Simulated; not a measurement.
`OC(O)(F)Cl`, relaxed with RKS PBE0-D4/def2-TZVP in the Gaussian-basis code of the program from a PBE-D4/def2-SVP geometry. The force threshold is 0.005 eV/Å; the program also tests the step.

Total charge 0; spin multiplicity 1.

Start:

```xyz
7

O    -1.123    0.082   -0.474
C     0.189    0.242   -0.106
O     0.741   -0.849    0.516
F     0.851    0.539   -1.254
Cl    0.401    1.627    1.056
H    -1.642   -0.032    0.345
H     0.582   -1.609   -0.082
```

| step | energy (eV) | largest force (eV/Å) | largest move (Å) |
| --- | --- | --- | --- |
| 1 | -20395.0515 | 0.640 | 0.000 |
| 2 | -20395.0777 | 0.251 | 0.014 |
| 3 | -20395.0830 | 0.079 | 0.012 |
| 4 | -20395.0832 | 0.022 | 0.003 |
| 5 | -20395.0833 | 0.007 | 0.002 |
| 6 | -20395.0833 | 0.006 | 0.001 |
| 7 | -20395.0833 | 0.003 | 0.002 |

End:

```xyz
7

O    -1.116    0.089   -0.464
C     0.187    0.246   -0.100
O     0.731   -0.844    0.509
F     0.842    0.534   -1.237
Cl    0.405    1.609    1.036
H    -1.638   -0.037    0.335
H     0.589   -1.597   -0.080
```

Run time 13 s (4 threads of a server CPU on a shared host); peak host memory 0.39 GiB.
